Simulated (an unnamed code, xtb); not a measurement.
One start relaxed at several levels (xtb for GFN2-xTB, else the unnamed code in def2-TZVP; correlated levels with the program's default frozen cores; the unnamed code runs restricted): [CH3]+ (intended: bonds C1–H2, C1–H3, C1–H4), all coordinates scaled by 1.25.

```xyz
4

C      0.0001     0.0009    -0.0014
H      0.1977     0.9529    -0.9772
H      1.0192    -0.8616     0.3409
H     -1.2170    -0.0922     0.6377
```
Charge +1, spin multiplicity 1.

Bonds are judged by distance (1.2 times the sum of covalent radii, 1.32 for bridging hydrogen, 1.5 where pieces are held stiffly; atoms across a flat four-ring of two O, N, S or halogen bridges, and doubly bridged s-block atoms, are not joined).

```json
[
 {"level": "GFN2-xTB", "first stationary point": "minimum", "lowering from it (kcal/mol)": "0.0", "final structure": "same bonds", "point group": "D3h", "C–H bonds (Å)": "1.103", "lowest mode (cm⁻¹)": "1037", "rough cost (core-s, shared machine)": "-"},
 {"level": "HF", "first stationary point": "minimum", "lowering from it (kcal/mol)": "0.0", "final structure": "same bonds", "point group": "D3h", "C–H bonds (Å)": "1.080", "lowest mode (cm⁻¹)": "1509", "rough cost (core-s, shared machine)": "4"},
 {"level": "MP2", "first stationary point": "minimum", "lowering from it (kcal/mol)": "0.0", "final structure": "same bonds", "point group": "D3h", "C–H bonds (Å)": "1.089", "lowest mode (cm⁻¹)": "1443", "rough cost (core-s, shared machine)": "6"},
 {"level": "CCSD(T)", "first stationary point": "minimum", "lowering from it (kcal/mol)": "0.0", "final structure": "same bonds", "point group": "D3h", "C–H bonds (Å)": "1.093", "lowest mode (cm⁻¹)": "1423", "rough cost (core-s, shared machine)": "30"}
]
```
